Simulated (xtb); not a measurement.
xtb input (GFN2-xTB):

```bash
xtb mol.xyz --gfn 2 --sp --chrg 0 --uhf 1
```
mol.xyz:
```
8

S     -0.00038430     0.06460608     1.20995392
C     -0.01176275     1.24412037    -0.01506326
C      0.01116422    -1.18106965     0.00141441
C     -0.00756658     0.77512242    -1.28174505
C      0.00599658    -0.65931411    -1.25883384
H      0.02101523    -2.21737551     0.29765714
H     -0.01341843     1.37646877    -2.17796095
H      0.01156330    -1.26594470    -2.15359243
```

End of the output:

```
         :::::::::::::::::::::::::::::::::::::::::::::::::::::
         ::                     SUMMARY                     ::
         :::::::::::::::::::::::::::::::::::::::::::::::::::::
         :: total energy             -13.201812069631 Eh    ::
         :: gradient norm              0.016191189116 Eh/a0 ::
         :: HOMO-LUMO gap              3.226858534116 eV    ::
         ::.................................................::
         :: SCC energy               -13.393838366133 Eh    ::
         :: -> isotropic ES            0.000066522744 Eh    ::
         :: -> anisotropic ES          0.000746321335 Eh    ::
         :: -> anisotropic XC          0.007572686049 Eh    ::
         :: -> dispersion             -0.005668106136 Eh    ::
         :: repulsion energy           0.192026296501 Eh    ::
         :: add. restraining           0.000000000000 Eh    ::
         :: total charge               0.000000000382 e     ::
         :::::::::::::::::::::::::::::::::::::::::::::::::::::

           -------------------------------------------------
          |                Property Printout                |
           -------------------------------------------------

    * Orbital Energies and Occupations

         #    Occupation            Energy/Eh            Energy/eV
      -------------------------------------------------------------
         1        2.0000           -0.7318631             -19.9150
         2        2.0000           -0.6452838             -17.5591
         3        2.0000           -0.6129323             -16.6787
         4        2.0000           -0.5685431             -15.4708
         5        2.0000           -0.5505530             -14.9813
         6        2.0000           -0.5270731             -14.3424
         7        2.0000           -0.4846420             -13.1878
         8        2.0000           -0.4767065             -12.9718
         9        2.0000           -0.4681440             -12.7388
        10        2.0000           -0.4584898             -12.4761
        11        2.0000           -0.4008319             -10.9072
        12        2.0000           -0.3961019             -10.7785
        13        1.0000           -0.3643540              -9.9146 (HOMO)
        14                         -0.2457691              -6.6877 (LUMO)
        15                         -0.2018879              -5.4936
        16                         -0.1767768              -4.8103
        17                         -0.1063289              -2.8934
        18                          0.0105222               0.2863
        19                          0.0273395               0.7439
        20                          0.0390039               1.0614
        21                          0.1198647               3.2617
        22                          0.1659285               4.5151
        23                          0.1975221               5.3748
        24                          0.3259600               8.8698
       ...                                ...                  ...
        28                          0.6721002              18.2888
      -------------------------------------------------------------
                  HL-Gap            0.1185849 Eh            3.2269 eV
             Fermi-level           -0.3426431 Eh           -9.3238 eV

     #   Z          covCN         q      C6AA      α(0)
     1  16 S        2.261    -0.001   141.096    19.992
     2   6 C        2.039    -0.037    31.978     9.133
     3   6 C        2.927    -0.026    28.651     8.778
     4   6 C        3.067    -0.038    28.870     8.811
     5   6 C        3.123    -0.038    28.757     8.782
     6   1 H        0.926     0.046     2.366     2.405
     7   1 H        0.926     0.049     2.335     2.390
     8   1 H        0.926     0.045     2.387     2.416

 Mol. C6AA /au·bohr⁶  :       1460.258910
 Mol. C8AA /au·bohr⁸  :      46652.704929
 Mol. α(0) /au        :         62.707311

Wiberg/Mayer (AO) data.
largest (>0.10) Wiberg bond orders for each atom

 ---------------------------------------------------------------------------
     #   Z sym  total        # sym  WBO       # sym  WBO       # sym  WBO
 ---------------------------------------------------------------------------
     1  16 S    2.674 --     2 C    1.272     3 C    1.161     5 C    0.100
     2   6 C    3.210 --     4 C    1.692     1 S    1.272     3 C    0.138
     3   6 C    3.940 --     5 C    1.643     1 S    1.161     6 H    0.970
                             2 C    0.138
     4   6 C    3.978 --     2 C    1.692     5 C    1.198     7 H    0.961
     5   6 C    3.978 --     3 C    1.643     4 C    1.198     8 H    0.957
                             1 S    0.100
     6   1 H    0.998 --     3 C    0.970
     7   1 H    0.998 --     4 C    0.961
     8   1 H    0.998 --     5 C    0.957
 ---------------------------------------------------------------------------

Topologies differ in total number of bonds
Writing topology from bond orders to xtbtopo.mol

molecular dipole:
                 x           y           z       tot (Debye)
 q only:        0.002      -0.211      -0.175
   full:        0.003      -0.356      -0.467       1.492
molecular quadrupole (traceless):
                xx          xy          yy          xz          yz          zz
 q only:       -1.032      -0.013       0.357       0.003      -0.259       0.675
  q+dip:       -2.518      -0.036       1.233       0.009      -0.922       1.285
   full:       -1.559      -0.027       1.307       0.006      -0.641       0.253

           -------------------------------------------------
          | TOTAL ENERGY              -13.201812069631 Eh   |
          | GRADIENT NORM               0.016191189116 Eh/α |
          | HOMO-LUMO GAP               3.226858534116 eV   |
           -------------------------------------------------

------------------------------------------------------------------------
------------------------------------------------------------------------
 total:
 SCF:
Note: The following floating-point exceptions are signalling: IEEE_UNDERFLOW_FLAG IEEE_DENORMAL
normal termination of xtb
```
